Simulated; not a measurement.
Results of PBE-D3(BJ) (PAW) for CdCl₂ (R-3m, No. 166).

Settings: plane-wave cutoff 520 eV, scalar-relativistic PAW data made under PBE.

Computed at the level's own relaxed cell.

Problem. Predict the lattice parameter a and lattice parameter c.

Solution. 
* **lattice parameter a**: 3.857 Å
* **lattice parameter c**: 17.577 Å
